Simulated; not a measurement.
in.yaml

```yaml
crystal:
  periodic: [false, false, false]
  atoms:
    - {symbol: F, position_ang: [-0.015433, -0.009008, -1.749960]}
    - {symbol: Si, position_ang: [-0.016266, -0.025151, -0.168913]}
    - {symbol: Si, position_ang: [0.031698, 0.034159, 1.918873]}
basis:
  gaussian: {orbitals: def2-SVP}
magnetization: {spin_polarized: true, initial_magnetization: 1}
hamiltonian: {xc: {name: r2SCAN}}
correlation: {method: bccd, electrons: outside_noble_gas, diis_vectors: 12}
scf: {lower_state_search: light}
```

```sh
$ dft run in.yaml --threads 1 --pin off --events-out ev --progress --plain --max-ram 2393MiB
```

The program prints:

```
460 factors; integrals over basis functions are off by at most 7.4e-4 eV
mean field evaluation 1: about -18458.5466 eV, gradient 2.0e1 eV
mean field evaluation 2: about -18458.5459 eV, gradient 2.0e1 eV
mean field evaluation 4: about -18459.8727 eV, gradient 3.8e0 eV
mean field evaluation 8: about -18459.9661 eV, gradient 1.8e-1 eV
mean field evaluation 16: about -18459.9666 eV, gradient 1.2e-3 eV
mean field evaluation 32: about -18459.9666 eV, gradient 4.3e-3 eV
mean field evaluation 64: about -18459.9669 eV, gradient 1.5e-3 eV
mean field evaluation 96: about -18459.9666 eV, gradient 7.6e-2 eV
mean field evaluation 128: about -18459.8506 eV, gradient 3.0e0 eV
mean field evaluation 160: about -18459.9669 eV, gradient 2.4e-3 eV
mean field -18459.96687538 eV, -678.3912700552 hartree, gradient 1.4e-10 eV, S^2 0.761687; 9 other end points of the search recorded, 0 dependent functions left out
11 core orbitals not correlated: weight in the atoms' cores, before any rotation towards them, 1.000 or more for the frozen orbitals, at most 0.000 for the correlated occupied ones
reference -18420.23079247 eV, -676.9309959426 hartree; 8, 7 occupied and 31, 32 virtual orbitals, 460 factors
second order -9.86895077 eV of doubles, -0.36209764 eV of singles
cycle   1  -9.86057528 eV  change    3.6e-1 eV  update   1.2e-1
cycle   2  -10.21767614 eV  change   -3.6e-1 eV  update   6.0e-2
cycle   3  -10.32737805 eV  change   -1.1e-1 eV  update   1.9e-2
cycle   4  -10.34290307 eV  change   -1.6e-2 eV  update   8.5e-3
cycle   5  -10.34259306 eV  change    3.1e-4 eV  update   4.1e-3
cycle   6  -10.34292305 eV  change   -3.3e-4 eV  update   2.4e-3
cycle   7  -10.34238040 eV  change    5.4e-4 eV  update   1.3e-3
cycle   8  -10.34244571 eV  change   -6.5e-5 eV  update   6.9e-4
cycle   9  -10.34257770 eV  change   -1.3e-4 eV  update   3.7e-4
cycle  10  -10.34253459 eV  change    4.3e-5 eV  update   2.1e-4
cycle  11  -10.34251966 eV  change    1.5e-5 eV  update   1.1e-4
cycle  12  -10.34254927 eV  change   -3.0e-5 eV  update   4.9e-5
cycle  13  -10.34255142 eV  change   -2.1e-6 eV  update   1.6e-5
Total energy: -18430.57334389 eV, -677.3110776967 hartree
```

Ran on 1 thread of Arm Neoverse V2, shared host: 1.7 min wall, 0.14 GiB peak host memory.
